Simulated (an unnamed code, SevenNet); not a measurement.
# How the lattice constant a of antifluorite Na₂Se moves with the method

No measured value is used here.

| level (code) | value (Å) |
|---|---|
| SevenNet-l3i5 | 6.845 |
| LDA (unnamed code) | (withheld) |
| PBE (unnamed code) | 6.849 |
| r²SCAN (unnamed code) | 6.783 |

Some entries are withheld; supply them.


- LDA (unnamed code), value (Å): 6.644

Cutoffs differ between the levels. The unnamed code's density-functional and Hartree–Fock values are scalar-relativistic unless marked +SOC, with PAW data made under PBE.

Machine-learned potentials (SevenNet-l3i5) are trained on DFT data: a solid inside that data is no test of them.
